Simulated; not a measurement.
System: HgI (I4/mmm, No. 139). Method: PBE (plane waves, PAW).

Settings: plane-wave cutoff 500 eV, scalar-relativistic PAW data made under PBE.

Computed at the level's own relaxed cell.

Problem. Predict the volume per atom, lattice parameter a and lattice parameter c.

Solution. 
* **volume per atom**: 40.64 Å³/atom
* **lattice parameter a**: 5.248 Å
* **lattice parameter c**: 11.802 Å

Note: the volume lies 15 % above that of the published cell.

Spin–orbit coupling is not included; it can shift volumes and moduli of such heavy elements.

Computed values are for the static lattice.

Computing time: very roughly 7 core-minutes.
